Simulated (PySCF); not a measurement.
C₄H₄O₂.
SMILES: `O=COC1=CC1`

Method used: EOM-IP-CCSD/aug-cc-pVDZ in PySCF, restricted Hartree–Fock reference, 6 core orbitals frozen, non-relativistic, gas phase, PBE0-D3(BJ)/def2-SVP geometry.

Hartree–Fock orbital energies give these Koopmans values (eV): HOMO 9.56, HOMO-1 11.97, HOMO-2 13.44, HOMO-3 13.63, HOMO-4 14.27, HOMO-5 16.28, HOMO-6 17.25, HOMO-7 18.54.

**Question.** What vertical ionisation energies does EOM-IP-CCSD give?

**Answer.** 
| leading hole (HF orbital) | Koopmans (eV) | EOM-IP-CCSD (eV) | change (eV) | one-hole share |
| --- | --- | --- | --- | --- |
| HOMO | 9.56 | 9.38 | -0.18 | 0.96 |
| HOMO-1 | 11.97 | 10.90 | -1.07 | 0.95 |
| HOMO-3 | 13.63 | 12.01 | -1.62 | 0.95 |
| HOMO-2 | 13.44 | 12.24 | -1.20 | 0.95 |
| HOMO-4 | 14.27 | 12.99 | -1.28 | 0.94 |
| HOMO-5 | 16.28 | 15.15 | -1.13 | 0.94 |
| HOMO-6 | 17.25 | 15.20 | -2.05 | 0.94 |
| HOMO-7 | 18.54 | 16.49 | -2.05 | 0.91 |

**Question.** Does the order of the lines follow the orbital energies?

**Answer.** No: the HOMO-3 hole (12.01 eV) falls below the HOMO-2 hole (12.24 eV). The corrections run from -2.05 to -0.18 eV, with a mean of -1.32 eV over the 8 lines; no line lies above its Koopmans value. Koopmans values leave out both the relaxation of the orbitals and the change in correlation energy.

**Question.** At what kinetic energies would He I light (21.22 eV) eject these electrons?

**Answer.** 11.84 eV (HOMO), 10.32 eV (HOMO-1), 9.21 eV (HOMO-3), 8.98 eV (HOMO-2), 8.23 eV (HOMO-4), 6.07 eV (HOMO-5), 6.02 eV (HOMO-6), 4.73 eV (HOMO-7).

**Question.** What total energy has the lowest final state, and which wavelength reaches it?

**Answer.** E(CCSD) + ionisation energy = -304.40703 + 0.34482 = -304.06221 Eh, at the geometry of the initial state. The threshold wavelength is 1239.84 eV nm/9.38 eV = 132.2 nm.

Lines less than 0.15 eV apart could change places at a higher level. One root was sought for each valence orbital with −ε under 21 eV, eight at most, so deeper holes and satellites are missing; no vibrational structure.

Conformer computed: `[O:1]=[CH:2][O:3][C:4]1=[CH:5][CH2:6]1`: O1–C2–O3–C4 0°, C2–O3–C4–C5 0°.

One conformer stands for the species.

The PySCF run behind this (10 atoms in its input) needed 9.8 min of wall time on one thread (processor not recorded).
